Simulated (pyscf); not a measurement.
# Hydrogen abstraction: H₃C–AlH–CH₃ + H atom (H•) → [H₃C–Al–CH₃]• + hydrogen (H₂)

Gas phase, doublet surface, charge 0. Bonds broken: Al2–H7. Bonds formed: H7–H11. PySCF, gas phase, ωB97X-D3(BJ)/def2-SVP geometries.

Transition state (Å):

```xyz
11

C     -2.6432     0.6349     0.0244
Al    -0.7199     0.5344     0.3796
C      0.4164    -0.9438    -0.2194
H     -2.9900    -0.1223    -0.6979
H     -3.2128     0.4828     0.9596
H     -2.9375     1.6295    -0.3528
H     -0.0168     1.7721     1.2258
H      1.1559    -1.2366     0.5451
H      0.9983    -0.6354    -1.1077
H     -0.1589    -1.8401    -0.5047
H      0.5668     2.7942     1.9247
```

One imaginary mode, 606i cm⁻¹; descent along it reached the two sides named.

```
bond    change  reactant side (Å)  saddle  product side
------  ------  -----------------  ------  ------------
Al2–H7  breaks              1.595   1.656           3.9
H7–H11   forms                3.7   1.369         0.761
```

Electronic energies relative to the separated reactants (kcal/mol):

```
level                   barrier  reaction energy  reverse barrier
----------------------  -------  ---------------  ---------------
ωB97X-D3(BJ)/def2-TZVP      2.7            -18.8             21.5
PBE/def2-TZVP              -1.3            -22.2             21.0
r²SCAN/def2-TZVP           -2.5            -22.9             20.3
B3LYP-D3(BJ)/def2-TZVP     -1.5            -22.9             21.4
PBE0-D3(BJ)/def2-TZVP       0.1            -20.7             20.8
M06-2X/def2-TZVP            2.5            -22.7             25.3
ωB97M-D3(BJ)/def2-TZVP      2.7            -18.2             21.0
HF/def2-TZVP                9.2            -14.3             23.6
```

With ωB97M-D3(BJ)/def2-TZVP energies and thermal terms (ideal gas, 1 atm, RRHO with modes under 100 cm⁻¹ raised to 100, one conformer, R ln 2 for chiral ones without a mode under 150 cm⁻¹), in kcal/mol:

| T (K) | ΔH‡ | ΔG‡ | ΔH | ΔG |
|---|---|---|---|---|
| 298 | 1.8 | 7.6 | -16.3 | -17.1 |
| 600 | 1.5 | 13.7 | -16.5 | -17.8 |
| 900 | 1.3 | 19.8 | -17.1 | -18.3 |
| 1200 | 1.1 | 26.0 | -17.9 | -18.6 |

The reactant H₃C–AlH–CH₃ is not a strict minimum here: it keeps one soft imaginary mode (29i cm⁻¹). Its geometry counts with symmetry number 1, that of [H₃C–Al–CH₃]• with 2, which makes ΔG less negative by RT ln 2 than equal symmetry numbers would. This is comparable to the change of ΔG over the table, so its trend with temperature is rough.

At PBE, r²SCAN, B3LYP-D3(BJ) this geometry lies under the reactants; that is no barrier but a single point on another level's saddle; such a level's own saddle, if it has one, lies nearer that side and is low. This is the saddle that the search found; another between the same sides may lie lower. The angle at the transferred H is 180°.
